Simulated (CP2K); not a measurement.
# PBE-D3(BJ)/x2c-SVPall (scZORA, lebedev grid 110, ngrids 4, radial grid 150) run of H3NO (hydroxylamine)

What is the energy difference between two shapes of H3NO (hydroxylamine) at PBE-D3(BJ)/x2c-SVPall (scZORA, lebedev grid 110, ngrids 4, radial grid 150)? 

Program for the calculation: CP2K 2026.2.

2 further runs of the same task are left out: 2 set aside as unsound or not needed.

### Step 1. The structure to begin with

The species is H3NO (5 atoms), meant as a singlet with charge 0. SMILES: `NO`. The coordinates come from a GFN2-xTB relaxation. This is one conformer, not always the lowest.

Bond lengths: N1–O2 1.432 Å, N1–H3 1.020 Å, N1–H4 1.020 Å, O2–H5 0.966 Å. Angles: N1–O2–H5 105.0°, O2–N1–H3 105.6°, O2–N1–H4 105.6°, H3–N1–H4 107.4°.

### Step 2. Energy and one-electron properties at PBE-D3(BJ)/x2c-SVPall (scZORA, lebedev grid 110, ngrids 4, radial grid 150)

The input, mol.inp:

```
&GLOBAL
 PROJECT mol
 RUN_TYPE ENERGY_FORCE
 PRINT_LEVEL MEDIUM
&END GLOBAL

&FORCE_EVAL
 METHOD Quickstep
 &DFT
  BASIS_SET_FILE_NAME ./x2c_svpall.basis
  POTENTIAL_FILE_NAME POTENTIAL
  CHARGE 0
  MULTIPLICITY 1
  &QS
   METHOD GAPW
   EPS_DEFAULT 1.0E-10
  &END QS
  ! real-space grids
  &MGRID
   CUTOFF 250
   REL_CUTOFF 50
   NGRIDS 4
  &END MGRID
  &POISSON
   PERIODIC NONE
   POISSON_SOLVER MULTIPOLE
  &END POISSON
  &SCF
   SCF_GUESS ATOMIC
   EPS_SCF 5.0E-07
   MAX_SCF 150
   ADDED_MOS 3
   &DIAGONALIZATION
    ALGORITHM STANDARD
   &END DIAGONALIZATION
   &MIXING
    METHOD BROYDEN_MIXING
    ALPHA 0.3
    NBUFFER 8
   &END MIXING
  &END SCF
  ! functional
  &XC
   &XC_FUNCTIONAL PBE
   &END XC_FUNCTIONAL
   &VDW_POTENTIAL
    POTENTIAL_TYPE PAIR_POTENTIAL
    &PAIR_POTENTIAL
     TYPE DFTD3(BJ)
     PARAMETER_FILE_NAME dftd3.dat
     REFERENCE_FUNCTIONAL PBE
     R_CUTOFF 15
    &END PAIR_POTENTIAL
   &END VDW_POTENTIAL
  &END XC
  &RELATIVISTIC
   METHOD ZORA
   ZORA_TYPE scMP
   TRANSFORMATION ATOM
   POTENTIAL FULL
  &END RELATIVISTIC
  &PRINT
   &MOMENTS
    PERIODIC F
    REFERENCE COM
    MAX_MOMENT 1
   &END MOMENTS
   &MO ON
    ENERGIES T
    OCCUPATION_NUMBERS T
    NDIGITS 6
    &EACH
     QS_SCF 0
    &END EACH
    ADD_LAST NUMERIC
   &END MO
   &LOWDIN ON
   &END LOWDIN
   &HIRSHFELD OFF
   &END HIRSHFELD
   &MO_MOLDEN ON
    NDIGITS 8
   &END MO_MOLDEN
   &OVERLAP_CONDITION ON
   &END OVERLAP_CONDITION
   &KINETIC_ENERGY ON
   &END KINETIC_ENERGY
  &END PRINT
 &END DFT
 &SUBSYS
  ! vacuum box
  &CELL
   ABC [angstrom] 9.3 9.2 8
   PERIODIC NONE
  &END CELL
  &COORD
   UNIT bohr
   N     -0.3380909    -0.6924712    -0.5913331
   O      0.7024679     1.2741478     0.9481890
   H     -0.3057010    -2.2792743     0.5012688
   H     -2.1858273    -0.2160146    -0.8591073
   H      2.1271513     1.9135934     0.0010016
  &END COORD
  &TOPOLOGY
   &CENTER_COORDINATES
   &END CENTER_COORDINATES
  &END TOPOLOGY
  &KIND N
   BASIS_SET x2c-SVPall
   POTENTIAL ALL
   LEBEDEV_GRID 110
   RADIAL_GRID 150
  &END KIND
  &KIND O
   BASIS_SET x2c-SVPall
   POTENTIAL ALL
   LEBEDEV_GRID 110
   RADIAL_GRID 150
  &END KIND
  &KIND H
   BASIS_SET x2c-SVPall
   POTENTIAL ALL
   LEBEDEV_GRID 110
   RADIAL_GRID 150
  &END KIND
 &END SUBSYS
 &PRINT
  &FORCES ON
  &END FORCES
 &END PRINT
&END FORCE_EVAL
```

Launch:

```console
$ OMP_NUM_THREADS=1 cp2k.psmp mol.inp > mol.out
```

Output:

```text
CP2K| version string:                                       CP2K version 2026.2
[...]
 GLOBAL| Method name                                                        CP2K
[...]
 GLOBAL| Run type                                                   ENERGY_FORCE
[...]
 DFT| Spin restricted Kohn-Sham (RKS) calculation                            RKS
 DFT| Multiplicity                                                             1
[...]
 DFT| Charge                                                                   0
[...]
 FUNCTIONAL| PBE:
[...]
 QS| Method:                                                                GAPW
[...]
 QS| Density cutoff [a.u.]:                                                125.0
[...]
 QS| Relative density cutoff [a.u.]:                                        25.0
[...]
                             - Atoms:                                          5
[...]
                             - Spherical basis functions:                     43
[...]
 Number of electrons:                                                         18
[...]
     1 NoMix/Diag. 0.30E+00    0.4     0.39967366      -131.7506817161 -1.32E+02
[...]
    19 Broy./Diag. 0.30E+00    0.5     0.00000041      -131.5484868121  2.00E-06
  *** SCF run converged in    19 steps ***
[...]
  Overlap energy of the core charge distribution:               0.00000035061914
  Self energy of the core charge distribution:               -124.94111884766130
  Core Hamiltonian energy:                                    -12.20888936270648
  Hartree energy:                                              38.99546659900070
  Exchange-correlation energy:                                 -7.23754341249618
  Dispersion energy:                                           -0.00136996291456
[...]
  Dipole moment [Debye]
    X= -0.2246954E+00 Y= -0.3971205E+00 Z= -0.2444141E+00  Total=      0.5176205
  Decoupling Energy:                                               0.0000034925
 ENERGY| Total FORCE_EVAL ( QS ) energy [hartree]           -131.548483072237843
 FORCES| Atomic forces [hartree/bohr]
 FORCES|   Atom     x               y               z               |f|
 FORCES|      1  1.73818646E-02  7.32726060E-03 -1.30562995E-02   2.29409006E-02
 FORCES|      2 -1.11645659E-02 -1.60703471E-03  1.19061906E-02   1.64008374E-02
 FORCES|      3 -2.61909860E-03 -6.10135024E-03  7.44472479E-03   9.97547390E-03
 FORCES|      4 -9.37102453E-03  1.49978863E-03  2.30799599E-03   9.76689880E-03
 FORCES|      5  5.32743718E-03 -1.11320168E-03 -9.02135514E-03   1.05359221E-02
 FORCES| Sum    -4.45387215E-04  5.46260378E-06 -4.18743255E-04
 FORCES| Total atomic force                                       6.11347303E-04
[...]
```

Run time: 9.9 s. Hardware: 1 thread of Arm Neoverse V2, shared host; peak memory 0.6 GiB.

Atomic charges (e):

```
atom  Mulliken  Löwdin
  N1    -0.089  -0.031
  O2    -0.302  -0.133
  H3    +0.106  +0.047
  H4    +0.105  +0.047
  H5    +0.180  +0.071
```

### Step 3. The distorted shape, same level

The input, calc.inp:

```
&GLOBAL
  PROJECT calc
  RUN_TYPE ENERGY_FORCE
  PRINT_LEVEL MEDIUM
&END GLOBAL

&FORCE_EVAL
  METHOD QS
  &DFT
    BASIS_SET_FILE_NAME ./x2c_svpall.basis
    POTENTIAL_FILE_NAME POTENTIAL
    ! Quickstep
    &QS
      METHOD GAPW
      EPS_DEFAULT 1.0E-10
    &END QS
    &MGRID
      CUTOFF 250
      REL_CUTOFF 50
      NGRIDS 4
    &END MGRID
    &POISSON
      PERIODIC NONE
      POISSON_SOLVER MULTIPOLE
    &END POISSON
    &SCF
      SCF_GUESS ATOMIC
      EPS_SCF 5.0E-07
      MAX_SCF 150
      ADDED_MOS 3
      &DIAGONALIZATION
        ALGORITHM STANDARD
      &END DIAGONALIZATION
      &MIXING
        METHOD BROYDEN_MIXING
        ALPHA 0.3
        NBUFFER 8
      &END MIXING
    &END SCF
    ! exchange and correlation
    &XC
      &XC_FUNCTIONAL PBE
      &END XC_FUNCTIONAL
      &VDW_POTENTIAL
        POTENTIAL_TYPE PAIR_POTENTIAL
        &PAIR_POTENTIAL
          TYPE DFTD3(BJ)
          PARAMETER_FILE_NAME dftd3.dat
          REFERENCE_FUNCTIONAL PBE
          R_CUTOFF 15
        &END PAIR_POTENTIAL
      &END VDW_POTENTIAL
    &END XC
    &RELATIVISTIC
      METHOD ZORA
      ZORA_TYPE scMP
      TRANSFORMATION ATOM
      POTENTIAL FULL
    &END RELATIVISTIC
    &PRINT
      &MOMENTS
        PERIODIC F
        REFERENCE COM
        MAX_MOMENT 1
      &END MOMENTS
      &MO ON
        ENERGIES T
        OCCUPATION_NUMBERS T
        NDIGITS 6
        &EACH
          QS_SCF 0
        &END EACH
        ADD_LAST NUMERIC
      &END MO
      &LOWDIN ON
      &END LOWDIN
      &HIRSHFELD OFF
      &END HIRSHFELD
      &MO_MOLDEN ON
        NDIGITS 8
      &END MO_MOLDEN
      &OVERLAP_CONDITION ON
      &END OVERLAP_CONDITION
      &KINETIC_ENERGY ON
      &END KINETIC_ENERGY
    &END PRINT
  &END DFT
  ! structure
  &SUBSYS
    ! vacuum box
    &CELL
      ABC 9.3 9.5 7.8
      PERIODIC NONE
    &END CELL
    &COORD
      UNIT bohr
      N     -0.2359512    -0.6534182    -0.4224502
      O      0.8090938     1.4408859     0.6371930
      H     -0.2918625    -2.4007440     0.1845884
      H     -1.9698033    -0.3297175    -0.9026390
      H      2.3573578     2.3874781     0.1803158
    &END COORD
    &TOPOLOGY
      &CENTER_COORDINATES
      &END CENTER_COORDINATES
    &END TOPOLOGY
    &KIND N
      BASIS_SET x2c-SVPall
      POTENTIAL ALL
      LEBEDEV_GRID 110
      RADIAL_GRID 150
    &END KIND
    &KIND O
      BASIS_SET x2c-SVPall
      POTENTIAL ALL
      LEBEDEV_GRID 110
      RADIAL_GRID 150
    &END KIND
    &KIND H
      BASIS_SET x2c-SVPall
      POTENTIAL ALL
      LEBEDEV_GRID 110
      RADIAL_GRID 150
    &END KIND
  &END SUBSYS
  &PRINT
    &FORCES ON
    &END FORCES
  &END PRINT
&END FORCE_EVAL
```

Launch:

```console
$ OMP_NUM_THREADS=1 cp2k.psmp -i calc.inp > calc.out 2>&1
```

Output:

```text
CP2K| version string:                                       CP2K version 2026.2
[...]
 GLOBAL| Method name                                                        CP2K
[...]
 GLOBAL| Run type                                                   ENERGY_FORCE
[...]
 DFT| Spin restricted Kohn-Sham (RKS) calculation                            RKS
 DFT| Multiplicity                                                             1
[...]
 DFT| Charge                                                                   0
[...]
 FUNCTIONAL| PBE:
[...]
 QS| Method:                                                                GAPW
[...]
 QS| Density cutoff [a.u.]:                                                125.0
[...]
 QS| Relative density cutoff [a.u.]:                                        25.0
[...]
                             - Atoms:                                          5
[...]
                             - Spherical basis functions:                     43
[...]
 Number of electrons:                                                         18
[...]
     1 NoMix/Diag. 0.30E+00    0.4     0.39864526      -131.8348665656 -1.32E+02
[...]
    19 Broy./Diag. 0.30E+00    0.5     0.00000043      -131.5032274020  1.12E-06
  *** SCF run converged in    19 steps ***
[...]
  Overlap energy of the core charge distribution:               0.00000131996911
  Self energy of the core charge distribution:               -124.94111884766130
  Core Hamiltonian energy:                                    -11.99556706299004
  Hartree energy:                                              38.81009485940250
  Exchange-correlation energy:                                 -7.26806501985856
  Dispersion energy:                                           -0.00134238559419
[...]
  Dipole moment [Debye]
    X=  0.1300575E+00 Y= -0.3564124E+00 Z= -0.2255104E+00  Total=      0.4413612
  Decoupling Energy:                                               0.0000089524
 ENERGY| Total FORCE_EVAL ( QS ) energy [hartree]           -131.503227083858377
 FORCES| Atomic forces [hartree/bohr]
 FORCES|   Atom     x               y               z               |f|
 FORCES|      1  4.32559595E-02  2.09261157E-02 -6.95565219E-02   8.45404642E-02
 FORCES|      2 -1.76774113E-02  2.35474605E-02  7.20733213E-02   7.78558759E-02
 FORCES|      3  2.73876694E-02 -3.43074639E-02  4.55622763E-02   6.32693254E-02
 FORCES|      4 -5.07162105E-02  2.49950670E-02 -1.63839871E-02   5.88669892E-02
 FORCES|      5 -1.91460875E-03 -3.53446943E-02 -3.07633099E-02   4.68966350E-02
 FORCES| Sum     3.35398396E-04 -1.83515002E-04  9.31778735E-04
 FORCES| Total atomic force                                       1.00716506E-03
[...]
```

Wall time 9.9 s (1 thread of Arm Neoverse V2, shared host); peak memory 0.59 GiB.

Atomic charges (e):

```
atom  Mulliken  Löwdin
  N1    -0.040  -0.013
  O2    -0.318  -0.132
  H3    +0.086  +0.029
  H4    +0.077  +0.024
  H5    +0.195  +0.092
```

### Step 4. Results

Level: PBE-D3(BJ)/x2c-SVPall (scZORA, lebedev grid 110, ngrids 4, radial grid 150).

| quantity | value |
| --- | --- |
| first shape: total energy | -131.54848 Eh |
| first shape: dipole moment | 0.52 D |
| first shape: HOMO energy | -5.19 eV |
| first shape: LUMO energy | 1.19 eV |
| first shape: HOMO–LUMO gap | 6.37 eV |
| first shape: dispersion energy | -3.60 kJ/mol |
| first shape: largest force on an atom | 1.180 eV/Å |
| distorted shape: total energy | -131.50323 Eh |
| distorted shape: dipole moment | 0.44 D |
| distorted shape: HOMO energy | -4.00 eV |
| distorted shape: LUMO energy | 0.50 eV |
| distorted shape: HOMO–LUMO gap | 4.50 eV |
| distorted shape: dispersion energy | -3.52 kJ/mol |
| distorted shape: largest force on an atom | 4.347 eV/Å |
| energy change with the atoms displaced | 1.231 eV |

In words: With the atoms displaced the energy rises by 1.23 eV (119 kJ/mol). The first shape isn't relaxed at this level, so the change isn't measured from a minimum. The largest force (first shape) is 1.18 eV/Å: the shape isn't a stationary point for this species at this level.
